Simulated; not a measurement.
System: C₂H, charge 1, singlet. A triplet may lie lower; no result for it is given here. C2H+ (parent SMILES C#[C], singlet).
B3LYP-D3(BJ)/def2-TZVP minimum from the program:
```
C
C 1 1.3310
H 1 1.0936 2 149.19
```
Charge +1, spin multiplicity 1.

Total energies in aug-cc-pVTZ, 8 correlated electrons, 2 frozen orbitals. Open shells are spin-unrestricted; no spin-orbit coupling. Cores are frozen in correlated methods. No relativity. The T1 diagnostic of C2H+ (parent SMILES [C]#C, singlet) is 0.180 in CCSD. The restricted determinant of C2H+ (parent SMILES [C]#C, singlet) is unstable towards broken spin symmetry in at least one set run. The spin of C2H+ (parent SMILES [C]#C, singlet) was assumed. All rows start from a restricted determinant that is a saddle point, not the lowest one: another restricted solution lies lower in HF (-75.72400 Eh) but higher in CCSD(T) (-75.99023 Eh). With such large single excitations, one determinant describes this state poorly.

| method | program | energy (Eh) | minus CCSDT(Q) (mEh) |
|---|---|---|---|
| HF | unnamed code | -75.72047 | 300.73 |
| MP2 | unnamed code | -75.94352 | 77.68 |
| CCSD | unnamed code | -75.99177 | 29.43 |
| CCSD(T) | unnamed code | -76.01747 | 3.72 |
| CCSDT(Q) | unnamed code | -76.02120 | 0.00 |

Rough core times of the program's runs on a shared machine: CCSD(T) 2 min, CCSDT(Q) 8 min.
